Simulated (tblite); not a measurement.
# C2H9O3: the cost of one run

Programs: tblite 0.8.0 and PySCF 2.14.0. All values are calculated, for the isolated system unless a continuum is named. Atoms count from 0, parts from 1.

### 1 Starting point

14 atoms, charge -1, multiplicity 1; geometry: parts in contact. Parts: 1 = atoms 0–1, `[OH-]`, charge -1; 2 = atoms 2–7, `CO`, charge 0; 3 = atoms 8–13, `CO`, charge 0. In the given geometry H7 has moved to O0 of another part (1.07 Å), so values for the parts refer to these atom groups.

### 2 Bringing the parts together with GFN2-xTB

Job settings and geometry (Å):

```
{"job": {"kind": "dock", "xc": "GFN2-xTB", "basis": "xTB"}, "charge": -1, "multiplicity": 1, "parts": [{"atoms": "0-1", "charge": -1, "multiplicity": 1}, {"atoms": "2-7", "charge": 0, "multiplicity": 1}, {"atoms": "8-13", "charge": 0, "multiplicity": 1}]}
O      0.384418     0.054730    -0.434252
H     -0.507580     0.156356    -0.096899
C      1.078243     3.058763     0.287482
O      0.976197     2.471303    -0.909488
H      0.120998     3.522845     0.667897
H      1.397122     2.361636     1.105283
H      1.823724     3.902842     0.311687
H      0.660226     1.056671    -0.693878
C      4.838683     2.887183     0.388575
O      4.189548     1.679368     0.660767
H      4.589664     3.262858    -0.606324
H      4.584357     3.661107     1.127688
H      5.915761     2.699381     0.433897
H      3.274143     1.747517     0.346008
```

With the program's defaults for keys left out, this is: GFN2-xTB search for minima from random contacts, gas phase.

Launch:

```bash
$ OMP_NUM_THREADS=1 python cluster_run.py task.json out
```

This one command runs all jobs of the session in turn.

**Question.** How long does this first job take on 1 thread of Intel Xeon 6975P-C, shared host?

About 10 s.
